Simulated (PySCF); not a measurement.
## Dipole moment and polarisability of `CC(=S)CS`

C3H6S2.
Cartesian coordinates in Å at the GFN2-xTB level; atoms count from 1:
```
atom  x, y, z in Å
C1    -1.414   -0.141   -0.329
C2    -0.250   -0.225    0.591
S3    -0.395   -0.090    2.204
C4     1.088   -0.407   -0.032
S5     1.602    1.158   -0.854
H6    -1.211    0.570   -1.131
H7    -1.584   -1.115   -0.792
H8    -2.311    0.155    0.206
H9     1.848   -0.671    0.703
H10    1.068   -1.140   -0.839
H11    1.565    1.907    0.246
```

Level: PBE0/def2-SVPD (PySCF), static field, nuclei fixed, core orbitals frozen in the response. The polarisability tensor in these axes (au):

```
x   80.81  6.54 -8.85
y    6.54 67.40 -5.48
z   -8.85 -5.48 95.11
```

Diagonalise the tensor; give its mean and Δα, where Δα² is half the sum of the squared differences of the eigenvalues.

Principal values 64.62, 77.55 and 101.15 au; mean 81.11 au = 12.02 Å³ = 13.37 × 10⁻⁴⁰ C²·m²/J; Δα = 32.09 au (40 % of the mean).

What is the dipole moment, and where does it point?

(-0.18, -0.71, -1.70) D, 1.85 D in size, pointing from the negative to the positive side. Measured along this direction, the outermost atoms are S3 at the negative end and H7 at the positive end.

Find the Langevin capture rate constant for O2+ (31.990 u) meeting this molecule (105.991 u), k = 2.342 × 10⁻⁹ cm³/s × √(α in Å³ / reduced mass in u).

The reduced mass is 24.57 u, so k = 1.64 × 10⁻⁹ cm³/s. The formula leaves out the permanent dipole, which adds to the capture rate.

Estimate the molar refractivity from the static electronic polarisability.

Lorentz–Lorenz: R = (4π/3)N_A α = 2.5225 cm³/(mol·Å³) × 12.02 Å³ = 30.3 cm³/mol, in the limit of long wavelengths.

Directions of the eigenvectors, and the extent of the frame along each?

Largest value along (-0.45, -0.23, 0.86), where the nuclei span 3.82 Å; middle along (0.83, 0.26, 0.50), 3.91 Å; least along (-0.34, 0.94, 0.07), 2.76 Å. 

Orientational against electronic polarisability at 298 K (dilute gas, rigid molecules)?

In Gaussian units μ²/3kT = 27.78 Å³ against 12.02 Å³, a ratio of 2.31; the Debye molar polarisation (4π/3)N_A(α + μ²/3kT) is 100.4 cm³/mol, leaving out the vibrational part.

Traceless (Buckingham) quadrupole moment about the centre of nuclear charge: eigenvalues?

-9.37, 1.65, 7.72 D·Å. The values depend on the origin, since the dipole doesn't vanish. The electronic extent ⟨r²⟩ about the same centre is 783 bohr², a root-mean-square distance of 1.98 Å for the 56 electrons.

Geometry: GFN2-xTB, one conformer, isolated molecule.

The run behind these numbers computed excited states as well. The run took 13 s of wall time on one thread of an Arm Neoverse V2, on a shared host, and the process peaked at 0.74 GiB of memory.
